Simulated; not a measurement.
`C=C(C)F` + H₂O → `C=C(C)O` + H–F at 700 K and 1 bar (formal hydrolysis of a C–F bond).

Isolated molecules relaxed with PBE0-D4/def2-TZVP; ΔE leaves out vibrations. CCSD(T)/CBS is the MP2 limit (def2-TZVPP, def2-QZVPP) plus CCSD(T) − MP2 in def2-TZVPP, frozen cores. This one scheme is used for every species. Each species was taken in one conformer, which may not be the lowest.

| species | CCSD(T)/CBS energy (Eh) | H − E (kJ/mol) | S (J/(mol·K)) |
| --- | --- | --- | --- |
| `C=C(C)F` | -216.93493 | 246.0 | 368.3 |
| H₂O | -76.37941 | 80.5 | 218.4 |
| `C=C(C)O` | -192.92321 | 283.8 | 380.0 |
| H–F | -100.39570 | 45.2 | 198.5 |

H − E and S are ideal-gas, rigid-rotor, harmonic terms from PBE0-D4/def2-TZVP, for one conformer and one mirror image of each species. 1 Eh = 2625.50 kJ/mol, R = 8.31446 J/(mol·K).

Task: By hand: ΔE, ΔH, ΔS and ΔG.

Result: ΔE = (-192.92321) + (-100.39570) − (-216.93493) − (-76.37941) = -0.00457 Eh = -12.0 kJ/mol. Δ(H − E) = 283.8 + 45.2 − 246.0 − 80.5 = 2.5, so ΔH = -9.5 kJ/mol. ΔS = 380.0 + 198.5 − 368.3 − 218.4 = -8.2 J/(mol·K). ΔG = -9.5 − 700 × (-8.2)/1000 = -3.8 kJ/mol.

Task: By hand: the equilibrium constant, and the temperature at which ΔG would vanish if ΔH and ΔS stayed fixed.

Result: log₁₀ K = −ΔG/(RT ln 10) = 0.3. ΔG = 0 at ΔH/ΔS = 1159 K, though so small a ΔH makes that figure unsure.

TΔS isn't small against ΔH here. The sign of ΔG lies within the doubt. A doubt of 5 kJ/mol in ΔE shifts log₁₀ K by 0.4 here. Other conformers and mirror images would add mixing entropy, several J/(mol·K) or more a flexible species. These are equilibria of isolated gas molecules and say nothing of rates. Largest T1 diagnostic: 0.012 (customary marks: 0.02 for closed shells, 0.045 for open ones).

Wall times of runs on species here (2 to 10 atoms): PBE0-D4/def2-TZVPP single point (4 runs), 0.15 to 1.4 s each on 2 to 4 threads; PBE0-D4/def2-TZVP relaxation (4 runs), 0.76 to 13 s each on 2 to 4 threads; MP2/def2-QZVPP single point (2 runs), 9.5 to 12 s each on 4 threads; PBE0-D4/def2-TZVP vibrational analysis (4 runs), 0.8 to 61 s each on 2 to 4 threads. The processor was Arm Neoverse V1 (where recorded). Some hosts were shared, and the program was a development build.
